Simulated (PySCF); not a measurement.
# ClNO (Nitrosyl chloride): the cost of one run

Computed with PySCF 2.14.0, with density-fitted response routines of our own, on a single molecule in the gas phase. Atoms are numbered from 0 throughout.

**1. The molecule as given**

3 atoms, charge 0, multiplicity 1; geometry from: GFN2-xTB. The atoms were then displaced at random by about 0.01 Å, so the start is not that level's minimum.

Bonds of the start (Å): O0–N1 1.16, N1–Cl2 1.78.

**2. Geometry optimisation at PBE0-D3(BJ)/def2-SVP**

The job: settings as JSON, then the geometry in Å.

```
{"job": {"xc": "PBE0", "basis": "def2-SVP", "d3": "d3bj", "grid": 1, "shake": 0.01, "kind": "geom"}, "charge": 0, "multiplicity": 1}
O     -1.102690    -0.325210     0.001820
N     -0.269360     0.479660    -0.014250
Cl     1.378070    -0.189390    -0.006750
```

Run with:

```console
$ OMP_NUM_THREADS=1 python probes_run.py task.json out
```

This one command runs all jobs of the session in turn.

**Question.** How long does this first job take on 1 thread of Intel Xeon Platinum 8488C, shared host, and how much memory does it need?

About 4.6 s, with a peak of 0.26 GiB.
